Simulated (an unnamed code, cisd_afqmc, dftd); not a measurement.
Species: AlCl₂, charge 0, doublet. AlCl2 (SMILES [Cl][Al][Cl], doublet).
B3LYP-D3(BJ)/def2-TZVP minimum from the unnamed code:
```xyz
3

Al    -0.0038     0.7767     0.0269
Cl     1.8221    -0.2876    -0.0212
Cl    -1.8191    -0.3063     0.0006
```
Charge 0, spin multiplicity 2.

Wanted: enthalpy of formation at 298 K (by atomisation, with harmonic B3LYP-D3(BJ) thermal terms and the atoms' measured values of the G2/97 table; no spin-orbit terms), in kcal/mol. UHF or UKS for unpaired electrons; spin-orbit terms are left out. Cores are frozen in correlated methods. Rows without X2C or -DK are non-relativistic. The Monte Carlo rows (phaseless AFQMC, CISD trial, step 0.005/hartree) carry one-sigma bars that omit the constraint's bias. Outlying blocks are dropped, and bars are widened where a walk drifts. Over all cases where full CI ran beside it in this data, AFQMC minus full CI had a median of +0.1 mEh and passed +0.4 mEh in a tenth of the cases. CBS(X,Y): correlation extrapolated as X^-3, Hartree-Fock from the larger set (Q,5: extrapolated as (X+1)exp(-9√X)). A bracket is a step between two methods taken in the basis named. Functionals run without relativity, which enters their misses. Double hybrids freeze cores in their MP2 part. 'core' is core correlation in cc-pwCVTZ (1s frozen past Ne), 'X2C' scalar relativity in cc-pVTZ-DK, both at CCSD(T). Where a partner has so few electrons that a lower coupled-cluster level is exact, that level stands in.

```tsv
level	program	enthalpy of formation at 298 K (kcal/mol)	difference against the last row
PBE-D3(BJ)/def2-TZVPD	unnamed code + dftd3	-59.3	-2.1
wB97X-V/def2-TZVPD	unnamed code	-55.9	1.3
B2GP-PLYP-D3(BJ)/def2-TZVPD	unnamed code + dftd3	-55.4	1.8
B2GP-PLYP/def2-TZVPD	unnamed code	-52.6	4.6
CCSDT(Q)/cc-pV(D+d)Z	unnamed code	-33.8	23.4
AFQMC/CISD/cc-pV(D+d)Z	cisd_afqmc	-34.3 ± 0.3	22.9
CCSD(T)/CBS(cc-pV(Q+d)Z,cc-pV(5+d)Z) + [AFQMC/CISD - CCSD(T)]/cc-pV(D+d)Z + core + X2C	unnamed code + cisd_afqmc	-57.8 ± 0.3	-0.6
CCSD(T)/CBS(cc-pV(Q+d)Z,cc-pV(5+d)Z) + [CCSDT(Q) - CCSD(T)]/cc-pV(D+d)Z + core + X2C	unnamed code	-57.2	0.0
```
